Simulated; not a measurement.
Molecular dynamics of C2H4N, charge +1

Input file:

```yaml
crystal:
  periodic: [false, false, false]
  atoms:
    - { symbol: C, position_ang: [-1.529407, -0.515308, -0.56709] }
    - { symbol: C, position_ang: [-0.441645, -0.15266, -0.164397] }
    - { symbol: "N", position_ang: [0.856985, 0.289252, 0.317616] }
    - { symbol: H, position_ang: [-2.512749, -0.848387, -0.930932] }
    - { symbol: H, position_ang: [1.160512, -0.260435, 1.192572] }
    - { symbol: H, position_ang: [1.621359, 0.154134, -0.42892] }
    - { symbol: H, position_ang: [0.844945, 1.333404, 0.581161] }
total_charge: 1
basis:
  gaussian: { orbitals: STO-3G }
hamiltonian:
  xc: pbe
  dispersion: d4
md:
  timestep: 0.5
  n_steps: 400
  ensemble: nvt_langevin
  temperature: 500.0
  initial_velocities: maxwell_boltzmann
  seed: 233511
  friction: 0.02
scf:
  lower_state_search: "off"
```

Run as:

```bash
$ dft run input.yaml --threads 1 --pin off --max-ram 2048MiB --backend cpu --events-out ev --progress --plain --runs-dir out
```

It starts from a relaxed structure.

Output, in part (step lines, the closing report, with atoms numbered from 0; the dipole of an ion depends on the origin):

```
md step     0: t =     0.00 fs  T =   428.6 K  F+E_penalty+E_count = -3570.05945545 eV  E_kin = 0.387780 eV  (11 SCF iters)
md step     1: t =     0.50 fs  T =   430.3 K  F+E_penalty+E_count = -3570.04627459 eV  E_kin = 0.389385 eV  (19 SCF iters)
md step     2: t =     1.00 fs  T =   384.4 K  F+E_penalty+E_count = -3570.01057382 eV  E_kin = 0.347782 eV  (19 SCF iters)
md step     3: t =     1.50 fs  T =   341.1 K  F+E_penalty+E_count = -3569.95821919 eV  E_kin = 0.308662 eV  (19 SCF iters)
md step     4: t =     2.00 fs  T =   245.7 K  F+E_penalty+E_count = -3569.90406415 eV  E_kin = 0.222344 eV  (19 SCF iters)
md step     5: t =     2.50 fs  T =   211.8 K  F+E_penalty+E_count = -3569.86572602 eV  E_kin = 0.191612 eV  (12 SCF iters)
md step     6: t =     3.00 fs  T =   214.3 K  F+E_penalty+E_count = -3569.85606042 eV  E_kin = 0.193879 eV  (11 SCF iters)
md step     7: t =     3.50 fs  T =   231.1 K  F+E_penalty+E_count = -3569.87982562 eV  E_kin = 0.209139 eV  (19 SCF iters)
[... lines left out ...]
Total energy: -3569.83380219 eV, -131.1889725102 hartree
Atom 0 at    -1.342190    -0.753718    -0.877506 Å, force     1.958117     3.164351     2.402596 eV/Å
Atom 1 at    -0.803139     0.150838    -0.228039 Å, force    -2.063700    -2.544426    -1.239869 eV/Å
Atom 2 at    -0.309408     1.114071     0.708566 Å, force     2.037682    -0.202963     0.089359 eV/Å
Atom 3 at    -1.664146    -1.618300    -1.390031 Å, force    -0.810370    -1.563340    -1.254454 eV/Å
Atom 4 at    -0.796894     1.237993     1.643174 Å, force    -0.986607    -0.220678     0.354180 eV/Å
Atom 5 at     0.703597     0.817477     0.988759 Å, force    -0.356080     0.477268    -0.247853 eV/Å
Atom 6 at    -0.264562     2.059933     0.237563 Å, force     0.220958     0.889788    -0.103959 eV/Å
Dipole moment:     0.370240     0.591897     0.586755 e Å
```

The steps, from the saved trajectory:

| time (fs) | T (K) | potential energy less start (eV) |
| --- | --- | --- |
| 0 | 429 | 0.000 |
| 6.5 | 311 | 0.207 |
| 13 | 283 | 0.264 |
| 19.5 | 511 | 0.149 |
| 26 | 387 | 0.337 |
| 32.5 | 358 | 0.384 |
| 39 | 741 | 0.123 |
| 45.5 | 460 | 0.333 |
| 52 | 741 | 0.267 |
| 58.5 | 610 | 0.296 |
| 65 | 589 | 0.300 |
| 71.5 | 632 | 0.282 |
| 78 | 601 | 0.356 |
| 84.5 | 538 | 0.238 |
| 91 | 412 | 0.270 |
| 97.5 | 375 | 0.299 |
| 104 | 478 | 0.163 |
| 110.5 | 335 | 0.258 |
| 117 | 260 | 0.352 |
| 123.5 | 525 | 0.180 |
| 130 | 490 | 0.384 |
| 136.5 | 371 | 0.471 |
| 143 | 607 | 0.272 |
| 149.5 | 371 | 0.362 |
| 156 | 461 | 0.286 |
| 162.5 | 509 | 0.414 |
| 169 | 498 | 0.295 |
| 175.5 | 558 | 0.362 |
| 182 | 599 | 0.398 |
| 188.5 | 489 | 0.470 |
| 195 | 504 | 0.508 |

The run went to its last step. A run of 0.2 ps of so small a system gives no equilibrium averages. Limits of this set-up: minimal basis.

The same pairs are bonded in the first frame and the last. Pairs count as bonded within 1.25 times the sum of covalent radii (0.12 Å more for H–H).

Last frame:

```xyz
7
Properties=species:S:1:pos:R:3
C -1.342 -0.754 -0.877
C -0.803 0.151 -0.228
N -0.309 1.114 0.709
H -1.664 -1.618 -1.390
H -0.797 1.238 1.643
H 0.704 0.818 0.989
H -0.265 2.060 0.238
```

Time of the run: 2.8 min on 1 thread of Arm Neoverse V2 (shared host), peak memory 0.069 GiB.
